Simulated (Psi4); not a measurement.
# MN15/def2-QZVPP (density fitting, sweep point 6) run of CH3ClSi (SMILES C[Si]Cl)

Aim: the vertical singlet–triplet gap of CH3ClSi at MN15/def2-QZVPP (density fitting, sweep point 6), from 2 runs. 

Program for the calculation: Psi4 1.11.

**1. Starting point**

CH3ClSi has 6 atoms, charge 0, and is taken as a singlet. SMILES: `C[Si]Cl`. Geometry: relaxed at PBE0-D4/def2-TZVP.

Bond lengths: C1–Si2 1.887 Å, Si2–Cl3 2.093 Å, C1–H4 1.096 Å, C1–H5 1.093 Å, C1–H6 1.096 Å. Angles: C1–Si2–Cl3 98.3°, Si2–C1–H4 110.2°, Si2–C1–H5 111.6°, Si2–C1–H6 110.2°, H4–C1–H5 109.0°, H4–C1–H6 106.7°, H5–C1–H6 109.0°.

**2. The energy at MN15/def2-QZVPP (density fitting, sweep point 6)**

calc.inp reads:

```
memory 1600 MB

molecule {
  C     -0.420900     0.376200    -0.177100
  Si     0.228200    -0.642100     1.273100
  Cl     1.857700    -1.533900     0.308500
  H      0.353800     1.065800    -0.531400
  H     -1.308700     0.949900     0.100100
  H     -0.668100    -0.280000    -1.019400
  units angstrom
  symmetry c1
}

set {
  basis                def2-QZVPP
  puream               true
  scf_type             df
  dft_radial_points    99
  dft_spherical_points 590
}

energy('mn15')
print_variables()
```

Command:

```sh
$ psi4 -n 1 calc.inp calc.out
```

calc.out:

```text
[...]
  Running in c1 symmetry.
[...]
  Nuclear repulsion =  128.153233316674090
[...]
  Multiplicity = 1
[...]
  Nalpha       = 20
  Nbeta        = 20
[...]
    Number of basis functions: 287
[...]
   @DF-RKS iter   1:  -789.25793790799378   -4.20543e-01   3.29965e-03 ADIIS/DIIS
[...]
   @DF-RKS iter   8:  -789.53827808114841   -1.93550e-07   5.68574e-07 DIIS
[...]
    Orbital Energies [Eh]
    ---------------------
    Doubly Occupied:
       1A   -100.403108     2A    -65.351864     3A    -10.082696
       4A     -9.182723     5A     -7.192922     6A     -7.189633
       7A     -7.186291     8A     -5.199152     9A     -3.722984
      10A     -3.717093    11A     -3.709922    12A     -0.856116
      13A     -0.752341    14A     -0.516326    15A     -0.463382
      16A     -0.458833    17A     -0.402826    18A     -0.379828
      19A     -0.368233    20A     -0.268756
[...]
  @DF-RKS Final Energy:  -789.53827808114841
   => Energetics <=
    Nuclear Repulsion Energy =            128.1532333166740898
    One-Electron Energy =               -1344.9795298588906007
    Two-Electron Energy =                 459.1267929535237613
    DFT Exchange-Correlation Energy =     -31.8387744924555136
    Empirical Dispersion Energy =           0.0000000000000000
    VV10 Nonlocal Energy =                  0.0000000000000000
    Total Energy =                       -789.5382780811482917
[...]
 Multipole Moments:
 ------------------------------------------------------------------------------------
     Multipole            Electronic (a.u.)      Nuclear  (a.u.)        Total (a.u.)
 ------------------------------------------------------------------------------------
 L = 1.  Multiply by 2.5417464519 to convert [e a0] to [Debye]
 Dipole X            :          4.2880660           -4.8083688           -0.5203029
 Dipole Y            :         -4.1705877            4.6253043            0.4547166
 Dipole Z            :          2.5062108           -2.6683698           -0.1621590
 Magnitude           :                                                    0.7097731
[...]
```

Run time: 54 s. Hardware: 1 thread of Intel Xeon 6975P-C (Granite Rapids), shared host; peak memory 1.4 GiB.

**3. The triplet, same level**

ch3clsi.in reads:

```
memory 1600 mb

molecule {
  0 3
  C     -0.420900     0.376200    -0.177100
  Si     0.228200    -0.642100     1.273100
  Cl     1.857700    -1.533900     0.308500
  H      0.353800     1.065800    -0.531400
  H     -1.308700     0.949900     0.100100
  H     -0.668100    -0.280000    -1.019400
  units angstrom
  symmetry c1
}

set {
  basis                def2-QZVPP
  reference            uks
  puream               true
  scf_type             df
  dft_radial_points    99
  dft_spherical_points 590
  maxiter              150
}

result = energy("mn15")
print_variables()
```

Command:

```sh
$ psi4 ch3clsi.in ch3clsi.out -n 1
```

ch3clsi.out:

```text
[...]
  Running in c1 symmetry.
[...]
  Nuclear repulsion =  128.153233316674090
[...]
  Multiplicity = 3
[...]
  Nalpha       = 21
  Nbeta        = 19
[...]
    Number of basis functions: 287
[...]
   @DF-UKS iter   1:  -789.19100404457413   -3.53609e-01   3.26559e-03 ADIIS/DIIS
[...]
   @DF-UKS iter   9:  -789.47354439070773   -4.79121e-07   7.61096e-07 DIIS
[...]
   @S^2 Observed:                2.003301450E+00
[...]
    Orbital Energies [Eh]
    ---------------------
    Alpha Occupied:
       1A   -100.402906     2A    -65.351915     3A    -10.107254
       4A     -9.181948     5A     -7.193858     6A     -7.186506
       7A     -7.186121     8A     -5.201261     9A     -3.721566
      10A     -3.720119    11A     -3.717881    12A     -0.855182
      13A     -0.762510    14A     -0.529867    15A     -0.473498
      16A     -0.467352    17A     -0.410905    18A     -0.381103
      19A     -0.373271    20A     -0.305477    21A     -0.197387
    Alpha Virtual:
      22A      0.005269    23A      0.045806    24A      0.075393
      25A      0.108277    26A      0.109745    27A      0.123764
[...]
  @DF-UKS Final Energy:  -789.47354439070773
   => Energetics <=
    Nuclear Repulsion Energy =            128.1532333166740898
    One-Electron Energy =               -1344.8442015671339504
    Two-Electron Energy =                 459.0522910714559544
    DFT Exchange-Correlation Energy =     -31.8348672117038269
    Empirical Dispersion Energy =           0.0000000000000000
    VV10 Nonlocal Energy =                  0.0000000000000000
    Total Energy =                       -789.4735443907077297
[...]
 Multipole Moments:
 ------------------------------------------------------------------------------------
     Multipole            Electronic (a.u.)      Nuclear  (a.u.)        Total (a.u.)
 ------------------------------------------------------------------------------------
 L = 1.  Multiply by 2.5417464519 to convert [e a0] to [Debye]
 Dipole X            :          4.1570692           -4.8083688           -0.6512997
 Dipole Y            :         -4.1478051            4.6253043            0.4774992
 Dipole Z            :          2.7194472           -2.6683698            0.0510774
 Magnitude           :                                                    0.8092006
[...]
```

Run time: 1.7 min. Hardware: 1 thread of Intel Xeon 6975P-C (Granite Rapids), shared host; peak memory 1.4 GiB.

**4. Results**

Level: MN15/def2-QZVPP (density fitting, sweep point 6).

| quantity | value |
| --- | --- |
| singlet: total energy | -789.53828 Eh |
| singlet: dipole moment | 1.80 D |
| singlet: HOMO energy | -7.31 eV |
| singlet: LUMO energy | -2.10 eV |
| singlet: HOMO–LUMO gap | 5.21 eV |
| triplet: total energy | -789.47354 Eh |
| triplet: dipole moment | 2.06 D |
| triplet: HOMO energy (highest over α and β) | -5.37 eV |
| triplet: LUMO energy (lowest over α and β) | -3.62 eV |
| triplet: ⟨S²⟩ | 2.003 |
| vertical energy of the triplet above the singlet | 1.761 eV |

**Reading.** At this shape the triplet lies 1.76 eV (170 kJ/mol) above the singlet.
